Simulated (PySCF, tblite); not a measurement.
# C₆H₅Cl₂F, a complex of two parts: infrared bands, NMR shifts, interaction energy and core binding energies, part 3 of 4

tblite 0.8.0 and PySCF 2.14.0. Atoms count from 0, parts from 1. The steps go on from the part before.

## 7. Counterpoise and decomposition: TPSS-D3(BJ)/6-311++G**

What the job is given:

```
{"job": {"kind": "inter", "xc": "TPSS", "basis": "6-311++G**", "disp": "d3bj", "scf": {"aux": "def2-universal-jkfit"}}, "charge": 0, "multiplicity": 1, "parts": [{"atoms": "0-11", "charge": 0, "multiplicity": 1}, {"atoms": "12-13", "charge": 0, "multiplicity": 1}]}
Cl     3.024554     0.562465     0.081729
C      1.314839     0.329177     0.027056
C      0.470500     1.395424     0.319837
C     -0.906214     1.197847     0.291282
C     -1.428220    -0.042245    -0.041863
C     -0.575577    -1.089208    -0.344580
C      0.798661    -0.910365    -0.310401
H      0.887114     2.347373     0.610857
H     -1.565107     2.015348     0.540628
H     -2.496617    -0.188130    -0.066878
H     -0.977320    -2.055780    -0.606605
H      1.465558    -1.726878    -0.537309
Cl    -0.084768     2.180212    -2.085869
F     -0.161661     2.825015    -3.684112
```

With the program's defaults for keys left out, this is: TPSS-D3(BJ)/6-311++G** interaction energy, counterpoise and uncorrected, gas phase.

Standard output:

```text
part 1, own basis, geometry of the cluster
final grid: 105856 points
cycle   1  E = -691.9238506324  dE =  9.348e-01  |g| = 4.579e-01  |ddm| = 1.795e+01
cycle   2  E = -691.8591445520  dE =  6.471e-02  |g| = 6.584e-01  |ddm| = 4.915e+00
cycle   3  E = -691.9713307930  dE = -1.122e-01  |g| = 1.559e-01  |ddm| = 2.194e+00
cycle   4  E = -691.9771180403  dE = -5.787e-03  |g| = 7.986e-02  |ddm| = 1.457e+00
cycle   5  E = -691.9788161163  dE = -1.698e-03  |g| = 2.488e-02  |ddm| = 1.203e+00
cycle   6  E = -691.9789717405  dE = -1.556e-04  |g| = 3.541e-03  |ddm| = 3.171e-01
cycle   7  E = -691.9789742839  dE = -2.543e-06  |g| = 1.145e-03  |ddm| = 3.165e-02
cycle   8  E = -691.9789745489  dE = -2.650e-07  |g| = 4.805e-04  |ddm| = 1.203e-02
cycle   9  E = -691.9789746084  dE = -5.954e-08  |g| = 1.091e-04  |ddm| = 2.945e-03
cycle  10  E = -691.9789746112  dE = -2.755e-09  |g| = 5.505e-05  |ddm| = 9.804e-04
cycle  11  E = -691.9789746121  dE = -9.113e-10  |g| = 5.071e-06  |ddm| = 3.612e-04
converged SCF energy = -691.9789746121

part 2, own basis, geometry of the cluster
final grid: 23352 points
cycle   1  E = -559.9972574977  dE =  8.543e-02  |g| = 4.157e-01  |ddm| = 1.287e+00
cycle   2  E = -559.7979489145  dE =  1.993e-01  |g| = 1.093e+00  |ddm| = 8.147e-01
cycle   3  E = -560.0224176483  dE = -2.245e-01  |g| = 1.010e-01  |ddm| = 6.551e-01
cycle   4  E = -560.0244226430  dE = -2.005e-03  |g| = 2.510e-02  |ddm| = 7.752e-02
cycle   5  E = -560.0245651119  dE = -1.425e-04  |g| = 3.609e-03  |ddm| = 2.110e-02
cycle   6  E = -560.0245681962  dE = -3.084e-06  |g| = 7.241e-04  |ddm| = 3.619e-03
cycle   7  E = -560.0245682647  dE = -6.853e-08  |g| = 1.957e-04  |ddm| = 5.831e-04
cycle   8  E = -560.0245682745  dE = -9.783e-09  |g| = 1.816e-05  |ddm| = 1.885e-04
cycle   9  E = -560.0245682745  dE = -8.822e-11  |g| = 9.615e-07  |ddm| = 1.793e-05
converged SCF energy = -560.0245682745

part 1, own basis, relaxed alone
final grid: 105856 points
cycle   1  E = -691.9231025411  dE =  9.468e-01  |g| = 4.609e-01  |ddm| = 1.887e+01
cycle   2  E = -691.8585429404  dE =  6.456e-02  |g| = 6.606e-01  |ddm| = 5.007e+00
cycle   3  E = -691.9714231067  dE = -1.129e-01  |g| = 1.541e-01  |ddm| = 1.692e+00
cycle   4  E = -691.9770208649  dE = -5.598e-03  |g| = 8.004e-02  |ddm| = 1.497e+00
cycle   5  E = -691.9787279691  dE = -1.707e-03  |g| = 2.492e-02  |ddm| = 1.240e+00
cycle   6  E = -691.9788841595  dE = -1.562e-04  |g| = 3.483e-03  |ddm| = 3.284e-01
cycle   7  E = -691.9788866846  dE = -2.525e-06  |g| = 9.687e-04  |ddm| = 2.854e-02
cycle   8  E = -691.9788868626  dE = -1.780e-07  |g| = 4.648e-04  |ddm| = 1.066e-02
cycle   9  E = -691.9788869189  dE = -5.631e-08  |g| = 2.868e-05  |ddm| = 2.244e-03
cycle  10  E = -691.9788869191  dE = -1.771e-10  |g| = 1.821e-05  |ddm| = 3.332e-04
converged SCF energy = -691.9788869191

part 2, own basis, relaxed alone
final grid: 23352 points
cycle   1  E = -560.0002251441  dE =  1.183e-01  |g| = 4.059e-01  |ddm| = 1.305e+00
cycle   2  E = -559.8500206016  dE =  1.502e-01  |g| = 9.818e-01  |ddm| = 7.363e-01
cycle   3  E = -560.0227498264  dE = -1.727e-01  |g| = 1.054e-01  |ddm| = 5.844e-01
cycle   4  E = -560.0249004408  dE = -2.151e-03  |g| = 2.357e-02  |ddm| = 7.878e-02
cycle   5  E = -560.0250262144  dE = -1.258e-04  |g| = 3.548e-03  |ddm| = 2.048e-02
cycle   6  E = -560.0250291286  dE = -2.914e-06  |g| = 7.056e-04  |ddm| = 3.574e-03
cycle   7  E = -560.0250291880  dE = -5.941e-08  |g| = 2.055e-04  |ddm| = 5.601e-04
cycle   8  E = -560.0250291988  dE = -1.076e-08  |g| = 1.458e-05  |ddm| = 1.941e-04
cycle   9  E = -560.0250291988  dE = -5.548e-11  |g| = 7.153e-07  |ddm| = 1.499e-05
converged SCF energy = -560.0250291988

cluster
final grid: 129208 points
cycle   1  E = -1251.9994346140  dE = -1.856e-02  |g| = 1.859e-01  |ddm| = 1.339e+01
cycle   2  E = -1251.9580923124  dE =  4.134e-02  |g| = 4.865e-01  |ddm| = 4.440e+00
cycle   3  E = -1252.0089600075  dE = -5.087e-02  |g| = 9.246e-02  |ddm| = 3.018e+00
cycle   4  E = -1252.0114195450  dE = -2.460e-03  |g| = 3.591e-02  |ddm| = 8.205e-01
cycle   5  E = -1252.0116446377  dE = -2.251e-04  |g| = 1.363e-02  |ddm| = 2.358e-01
cycle   6  E = -1252.0116978296  dE = -5.319e-05  |g| = 3.083e-03  |ddm| = 6.953e-02
cycle   7  E = -1252.0116999229  dE = -2.093e-06  |g| = 1.478e-03  |ddm| = 3.545e-02
cycle   8  E = -1252.0117005363  dE = -6.133e-07  |g| = 2.306e-04  |ddm| = 1.191e-02
cycle   9  E = -1252.0117005508  dE = -1.450e-08  |g| = 4.495e-05  |ddm| = 2.373e-03
cycle  10  E = -1252.0117005511  dE = -3.438e-10  |g| = 2.457e-05  |ddm| = 8.828e-04
converged SCF energy = -1252.0117005511

part 1 in the basis of the cluster
final grid: 129208 points
cycle   1  E = -691.9795900614  dE = -6.159e-04  |g| = 1.578e-03  |ddm| = 1.034e+01
cycle   2  E = -691.9795901244  dE = -6.297e-08  |g| = 1.538e-03  |ddm| = 1.430e-01
cycle   3  E = -691.9795905457  dE = -4.213e-07  |g| = 1.010e-03  |ddm| = 3.731e-02
cycle   4  E = -691.9795908236  dE = -2.780e-07  |g| = 2.932e-04  |ddm| = 3.662e-03
cycle   5  E = -691.9795908445  dE = -2.086e-08  |g| = 9.387e-05  |ddm| = 3.917e-03
cycle   6  E = -691.9795908468  dE = -2.320e-09  |g| = 2.168e-05  |ddm| = 1.571e-03
cycle   7  E = -691.9795908469  dE = -8.822e-11  |g| = 1.221e-05  |ddm| = 3.325e-04
converged SCF energy = -691.9795908469

part 2 in the basis of the cluster
final grid: 129208 points
cycle   1  E = -560.0259551336  dE = -1.389e-03  |g| = 3.564e-03  |ddm| = 6.782e+00
cycle   2  E = -560.0259384726  dE =  1.666e-05  |g| = 1.011e-02  |ddm| = 7.832e-02
cycle   3  E = -560.0259579118  dE = -1.944e-05  |g| = 5.935e-04  |ddm| = 2.904e-02
cycle   4  E = -560.0259579614  dE = -4.956e-08  |g| = 1.109e-04  |ddm| = 5.087e-03
cycle   5  E = -560.0259579634  dE = -2.054e-09  |g| = 3.528e-05  |ddm| = 4.046e-04
cycle   6  E = -560.0259579637  dE = -2.424e-10  |g| = 4.154e-06  |ddm| = 2.277e-04
converged SCF energy = -560.0259579637

Interaction energy (kcal/mol)
  counterpoise       -7.094
  uncorrected        -8.355
  dispersion part    -3.234
  deformation         0.239
  binding            -6.855

Decomposition of the uncorrected value (kcal/mol)
  electrostatic     -13.647
  Pauli              27.867
  orbital           -19.341
  dispersion         -3.234

Charge of each part in the cluster: 0.126 -0.126
```

Run time: 2.4 min. Hardware: 1 thread of Arm Neoverse V1, shared host; peak memory 0.65 GiB.

Counterpoise interaction energy: -7.09 kcal/mol.

## 8. Interaction energy: SCAN/6-31++G**

Same as in step 7 but for these lines:

```diff
@@ -1,2 +1,2 @@
-{"job": {"kind": "inter", "xc": "TPSS", "basis": "6-311++G**", "disp": "d3bj", "scf": {"aux": "def2-universal-jkfit"}}, "charge": 0, "multiplicity": 1, "parts": [{"atoms": "0-11", "charge": 0, "multiplicity": 1}, {"atoms": "12-13", "charge": 0, "multiplicity": 1}]}
+{"job": {"kind": "inter", "xc": "SCAN", "basis": "6-31++G**"}, "charge": 0, "multiplicity": 1, "parts": [{"atoms": "0-11", "charge": 0, "multiplicity": 1}, {"atoms": "12-13", "charge": 0, "multiplicity": 1}]}
 Cl     3.024554     0.562465     0.081729
```

Method: SCAN/6-31++G** interaction energy, counterpoise and uncorrected, gas phase.

Standard output:

```text
part 1, own basis, geometry of the cluster
coarse grid: 49760 points
cycle   1  E = -691.7455287892  dE =  9.673e-01  |g| = 4.118e-01  |ddm| = 1.176e+01
cycle   2  E = -691.6989946498  dE =  4.653e-02  |g| = 5.862e-01  |ddm| = 6.324e+00
cycle   3  E = -691.7886226956  dE = -8.963e-02  |g| = 1.309e-01  |ddm| = 5.016e+00
cycle   4  E = -691.7935658376  dE = -4.943e-03  |g| = 4.344e-02  |ddm| = 5.133e-01
cycle   5  E = -691.7940415565  dE = -4.757e-04  |g| = 1.393e-02  |ddm| = 2.771e-01
cycle   6  E = -691.7940951131  dE = -5.356e-05  |g| = 2.541e-03  |ddm| = 1.024e-01
cycle   7  E = -691.7940967170  dE = -1.604e-06  |g| = 7.145e-04  |ddm| = 2.549e-02
final grid: 105856 points
cycle   8  E = -691.7602967386  dE = -2.143e-04  |g| = 1.425e-02  |ddm| = 1.386e+00
cycle   9  E = -691.7602271753  dE =  6.956e-05  |g| = 2.065e-02  |ddm| = 2.531e-01
cycle  10  E = -691.7603546600  dE = -1.275e-04  |g| = 2.274e-03  |ddm| = 1.636e-01
cycle  11  E = -691.7603555877  dE = -9.277e-07  |g| = 1.241e-03  |ddm| = 1.591e-02
cycle  12  E = -691.7603560796  dE = -4.920e-07  |g| = 2.739e-04  |ddm| = 7.814e-03
cycle  13  E = -691.7603560996  dE = -1.996e-08  |g| = 7.261e-05  |ddm| = 1.700e-03
cycle  14  E = -691.7603561008  dE = -1.200e-09  |g| = 2.833e-05  |ddm| = 3.919e-04
cycle  15  E = -691.7603561010  dE = -2.244e-10  |g| = 9.732e-06  |ddm| = 1.902e-04
converged SCF energy = -691.7603561010

part 2, own basis, geometry of the cluster
coarse grid: 11616 points
cycle   1  E = -559.9368389963  dE =  1.012e-01  |g| = 2.932e-01  |ddm| = 1.502e+00
cycle   2  E = -559.8337100089  dE =  1.031e-01  |g| = 7.711e-01  |ddm| = 7.384e-01
cycle   3  E = -559.9537725011  dE = -1.201e-01  |g| = 4.853e-02  |ddm| = 5.546e-01
cycle   4  E = -559.9542300785  dE = -4.576e-04  |g| = 1.387e-02  |ddm| = 4.422e-02
cycle   5  E = -559.9542772793  dE = -4.720e-05  |g| = 2.376e-03  |ddm| = 1.470e-02
cycle   6  E = -559.9542787414  dE = -1.462e-06  |g| = 2.841e-04  |ddm| = 2.644e-03
final grid: 23352 points
cycle   7  E = -559.9423361729  dE = -4.404e-05  |g| = 3.909e-02  |ddm| = 6.937e-02
cycle   8  E = -559.9412227365  dE =  1.113e-03  |g| = 8.646e-02  |ddm| = 7.270e-02
cycle   9  E = -559.9425531412  dE = -1.330e-03  |g| = 1.168e-02  |ddm| = 6.083e-02
cycle  10  E = -559.9425903192  dE = -3.718e-05  |g| = 2.319e-04  |ddm| = 1.271e-02
cycle  11  E = -559.9425903302  dE = -1.104e-08  |g| = 7.377e-05  |ddm| = 2.093e-04
cycle  12  E = -559.9425903314  dE = -1.183e-09  |g| = 2.094e-05  |ddm| = 7.741e-05
cycle  13  E = -559.9425903315  dE = -1.261e-10  |g| = 1.699e-06  |ddm| = 2.231e-05
converged SCF energy = -559.9425903315

part 1, own basis, relaxed alone
coarse grid: 49760 points
cycle   1  E = -691.7450966476  dE =  9.792e-01  |g| = 4.147e-01  |ddm| = 1.229e+01
cycle   2  E = -691.6987345659  dE =  4.636e-02  |g| = 5.885e-01  |ddm| = 6.583e+00
cycle   3  E = -691.7889092652  dE = -9.017e-02  |g| = 1.297e-01  |ddm| = 5.140e+00
cycle   4  E = -691.7937301282  dE = -4.821e-03  |g| = 4.382e-02  |ddm| = 5.057e-01
cycle   5  E = -691.7942148888  dE = -4.848e-04  |g| = 1.403e-02  |ddm| = 2.801e-01
cycle   6  E = -691.7942692954  dE = -5.441e-05  |g| = 2.509e-03  |ddm| = 1.015e-01
cycle   7  E = -691.7942709023  dE = -1.607e-06  |g| = 5.936e-04  |ddm| = 2.506e-02
final grid: 105856 points
cycle   8  E = -691.7602680403  dE = -2.073e-04  |g| = 1.416e-02  |ddm| = 1.407e+00
cycle   9  E = -691.7602001550  dE =  6.789e-05  |g| = 2.043e-02  |ddm| = 2.517e-01
cycle  10  E = -691.7603255491  dE = -1.254e-04  |g| = 2.121e-03  |ddm| = 1.620e-01
cycle  11  E = -691.7603263412  dE = -7.921e-07  |g| = 1.137e-03  |ddm| = 1.728e-02
cycle  12  E = -691.7603267479  dE = -4.067e-07  |g| = 2.893e-04  |ddm| = 6.829e-03
cycle  13  E = -691.7603267706  dE = -2.269e-08  |g| = 6.868e-05  |ddm| = 1.711e-03
cycle  14  E = -691.7603267717  dE = -1.091e-09  |g| = 2.436e-05  |ddm| = 4.206e-04
cycle  15  E = -691.7603267719  dE = -1.746e-10  |g| = 4.198e-06  |ddm| = 1.656e-04
converged SCF energy = -691.7603267719

part 2, own basis, relaxed alone
coarse grid: 11616 points
cycle   1  E = -559.9401713932  dE =  1.352e-01  |g| = 2.842e-01  |ddm| = 1.522e+00
cycle   2  E = -559.8650451339  dE =  7.513e-02  |g| = 6.808e-01  |ddm| = 6.551e-01
cycle   3  E = -559.9552305912  dE = -9.019e-02  |g| = 5.410e-02  |ddm| = 4.892e-01
cycle   4  E = -559.9558106244  dE = -5.800e-04  |g| = 1.331e-02  |ddm| = 4.841e-02
cycle   5  E = -559.9558548228  dE = -4.420e-05  |g| = 1.952e-03  |ddm| = 1.420e-02
cycle   6  E = -559.9558558096  dE = -9.868e-07  |g| = 2.479e-04  |ddm| = 2.409e-03
final grid: 23352 points
cycle   7  E = -559.9438945347  dE = -6.676e-05  |g| = 3.741e-02  |ddm| = 7.032e-02
cycle   8  E = -559.9430769853  dE =  8.175e-04  |g| = 7.677e-02  |ddm| = 6.592e-02
cycle   9  E = -559.9440955646  dE = -1.019e-03  |g| = 1.060e-02  |ddm| = 5.306e-02
cycle  10  E = -559.9441255865  dE = -3.002e-05  |g| = 2.233e-04  |ddm| = 1.165e-02
cycle  11  E = -559.9441255963  dE = -9.802e-09  |g| = 7.230e-05  |ddm| = 2.036e-04
cycle  12  E = -559.9441255975  dE = -1.194e-09  |g| = 1.700e-05  |ddm| = 7.581e-05
cycle  13  E = -559.9441255976  dE = -8.185e-11  |g| = 1.056e-06  |ddm| = 1.905e-05
converged SCF energy = -559.9441255976

cluster
final grid: 129208 points
cycle   1  E = -1251.7069261722  dE = -2.121e-02  |g| = 1.544e-01  |ddm| = 3.136e+01
cycle   2  E = -1251.6837688420  dE =  2.316e-02  |g| = 3.628e-01  |ddm| = 1.134e+01
cycle   3  E = -1251.7139445766  dE = -3.018e-02  |g| = 6.566e-02  |ddm| = 1.086e+01
cycle   4  E = -1251.7152056715  dE = -1.261e-03  |g| = 2.185e-02  |ddm| = 2.457e+00
cycle   5  E = -1251.7152919157  dE = -8.624e-05  |g| = 9.305e-03  |ddm| = 6.924e-01
cycle   6  E = -1251.7153182738  dE = -2.636e-05  |g| = 2.099e-03  |ddm| = 1.302e-01
cycle   7  E = -1251.7153192976  dE = -1.024e-06  |g| = 9.200e-04  |ddm| = 5.885e-02
cycle   8  E = -1251.7153195376  dE = -2.401e-07  |g| = 1.729e-04  |ddm| = 1.870e-02
cycle   9  E = -1251.7153195455  dE = -7.811e-09  |g| = 4.955e-05  |ddm| = 1.205e-02
cycle  10  E = -1251.7153195458  dE = -3.110e-10  |g| = 3.596e-05  |ddm| = 1.976e-03
cycle  11  E = -1251.7153195461  dE = -3.733e-10  |g| = 9.568e-06  |ddm| = 4.113e-04
converged SCF energy = -1251.7153195461

part 1 in the basis of the cluster
final grid: 129208 points
cycle   1  E = -691.7608082794  dE = -4.551e-04  |g| = 1.104e-03  |ddm| = 7.103e+00
cycle   2  E = -691.7608085257  dE = -2.464e-07  |g| = 7.766e-04  |ddm| = 1.383e-01
cycle   3  E = -691.7608086100  dE = -8.428e-08  |g| = 5.549e-04  |ddm| = 2.373e-02
cycle   4  E = -691.7608086899  dE = -7.983e-08  |g| = 2.291e-04  |ddm| = 4.120e-03
cycle   5  E = -691.7608087044  dE = -1.458e-08  |g| = 5.747e-05  |ddm| = 1.554e-03
cycle   6  E = -691.7608087055  dE = -1.019e-09  |g| = 9.944e-06  |ddm| = 5.429e-04
cycle   7  E = -691.7608087055  dE = -2.103e-11  |g| = 5.350e-06  |ddm| = 1.068e-04
converged SCF energy = -691.7608087055

part 2 in the basis of the cluster
final grid: 129208 points
cycle   1  E = -559.9433883534  dE = -7.999e-04  |g| = 2.438e-03  |ddm| = 1.313e+01
cycle   2  E = -559.9433824186  dE =  5.935e-06  |g| = 5.995e-03  |ddm| = 1.245e-01
cycle   3  E = -559.9433898636  dE = -7.445e-06  |g| = 3.520e-04  |ddm| = 9.192e-02
cycle   4  E = -559.9433898899  dE = -2.631e-08  |g| = 1.383e-04  |ddm| = 1.659e-02
cycle   5  E = -559.9433898948  dE = -4.880e-09  |g| = 2.422e-05  |ddm| = 2.232e-03
cycle   6  E = -559.9433898949  dE = -1.253e-10  |g| = 2.060e-06  |ddm| = 4.576e-04
converged SCF energy = -559.9433898949

Interaction energy (kcal/mol)
  counterpoise       -6.978
  uncorrected        -7.767
  dispersion part     0.000
  deformation         0.945
  binding            -6.034

Decomposition of the uncorrected value (kcal/mol)
  electrostatic     -12.889
  Pauli              23.697
  orbital           -18.575
  dispersion          0.000

Charge of each part in the cluster: 0.121 -0.121
```

It took 2 min on 1 thread of Arm Neoverse V1, shared host; peak memory 0.56 GiB.

Counterpoise interaction energy: -6.98 kcal/mol.

## 9. NMR shieldings: LC-wPBE/cc-pVDZ

What the job is given:

```
{"job": {"kind": "nmr", "xc": "LC-wPBE", "basis": "cc-pVDZ", "pop": false, "scf": {"max_cycle": 64}, "iso": false}, "charge": 0, "multiplicity": 1, "parts": [{"atoms": "0-11", "charge": 0, "multiplicity": 1}, {"atoms": "12-13", "charge": 0, "multiplicity": 1}]}
Cl     3.024554     0.562465     0.081729
C      1.314839     0.329177     0.027056
C      0.470500     1.395424     0.319837
C     -0.906214     1.197847     0.291282
C     -1.428220    -0.042245    -0.041863
C     -0.575577    -1.089208    -0.344580
C      0.798661    -0.910365    -0.310401
H      0.887114     2.347373     0.610857
H     -1.565107     2.015348     0.540628
H     -2.496617    -0.188130    -0.066878
H     -0.977320    -2.055780    -0.606605
H      1.465558    -1.726878    -0.537309
Cl     0.303920     1.630860    -0.401875
F      0.227027     2.275663    -2.000118
```

With the program's defaults for keys left out, this is: GIAO LC-wPBE/cc-pVDZ NMR shielding, non-relativistic, gas phase.

Standard output:

```text
final grid: 129208 points
cycle   1  E = -1246.7984147083  dE =  1.031e+01  |g| = 1.149e+00  |ddm| = 1.080e+01
cycle   2  E = -1244.6622820581  dE =  2.136e+00  |g| = 3.206e+00  |ddm| = 7.127e+00
cycle   3  E = -1247.0372388859  dE = -2.375e+00  |g| = 5.003e-01  |ddm| = 5.567e+00
cycle   4  E = -1247.0897198721  dE = -5.248e-02  |g| = 1.375e-01  |ddm| = 1.243e+00
cycle   5  E = -1247.0963404713  dE = -6.621e-03  |g| = 6.026e-02  |ddm| = 4.726e-01
cycle   6  E = -1247.0976545547  dE = -1.314e-03  |g| = 2.572e-02  |ddm| = 1.645e-01
cycle   7  E = -1247.0983255890  dE = -6.710e-04  |g| = 1.689e-02  |ddm| = 1.428e-01
cycle   8  E = -1247.0986758871  dE = -3.503e-04  |g| = 9.285e-03  |ddm| = 1.081e-01
cycle   9  E = -1247.0989314855  dE = -2.556e-04  |g| = 4.917e-03  |ddm| = 1.349e-01
cycle  10  E = -1247.0989847096  dE = -5.322e-05  |g| = 2.580e-03  |ddm| = 5.676e-02
cycle  11  E = -1247.0990016241  dE = -1.691e-05  |g| = 1.221e-03  |ddm| = 3.727e-02
cycle  12  E = -1247.0990042822  dE = -2.658e-06  |g| = 6.252e-04  |ddm| = 1.267e-02
cycle  13  E = -1247.0990050990  dE = -8.168e-07  |g| = 3.796e-04  |ddm| = 7.340e-03
cycle  14  E = -1247.0990052991  dE = -2.001e-07  |g| = 1.890e-04  |ddm| = 3.129e-03
cycle  15  E = -1247.0990054273  dE = -1.283e-07  |g| = 1.245e-04  |ddm| = 2.986e-03
cycle  16  E = -1247.0990054727  dE = -4.537e-08  |g| = 1.023e-04  |ddm| = 1.916e-03
cycle  17  E = -1247.0990054932  dE = -2.047e-08  |g| = 5.244e-05  |ddm| = 1.258e-03
cycle  18  E = -1247.0990055178  dE = -2.459e-08  |g| = 3.298e-05  |ddm| = 9.969e-04
cycle  19  E = -1247.0990055206  dE = -2.799e-09  |g| = 1.653e-05  |ddm| = 5.128e-04
cycle  20  E = -1247.0990055214  dE = -8.013e-10  |g| = 9.412e-06  |ddm| = 2.761e-04
converged SCF energy = -1247.0990055214

GIAO shielding tensors (ppm)
atom      isotropic    diamagn.    paramagn.     s11        s22        s33       span
  0 Cl     760.797    1147.578    -386.781    548.486    665.461   1068.445    519.959
  1 C       84.795     250.738    -165.944    -25.344    117.035    162.692    188.036
  2 C       56.882     279.870    -222.988    -25.143     44.509    151.279    176.421
  3 C      200.271     239.299     -39.028    128.524    157.559    314.730    186.206
  4 C       90.374     247.376    -157.002     -7.618     32.552    246.188    253.805
  5 C       84.598     247.878    -163.281    -24.685     97.021    181.456    206.141
  6 C      112.054     246.869    -134.815     18.372    113.514    204.275    185.903
  7 H        1.662      37.616     -35.954    -31.222     -1.648     37.858     69.080
  8 H       27.478      26.738       0.740     19.559     21.439     41.437     21.877
  9 H       27.250      27.360      -0.110     21.821     26.334     33.594     11.773
 10 H       26.812      27.510      -0.698     24.491     26.746     29.199      4.708
 11 H       27.461      27.861      -0.401     24.138     27.551     30.693      6.555
 12 Cl    1378.533    1158.669     219.864    425.749    923.196   2786.656   2360.906
 13 F      -47.254     493.582    -540.836   -552.977    -58.711    469.925   1022.902
```

Run time: 61 s. Hardware: 1 thread of Arm Neoverse V1, shared host; peak memory 0.86 GiB.

The run ended normally, but its values are not to be used: the contact was pushed to 0.3 of its length.

[end of part 3 of 4]
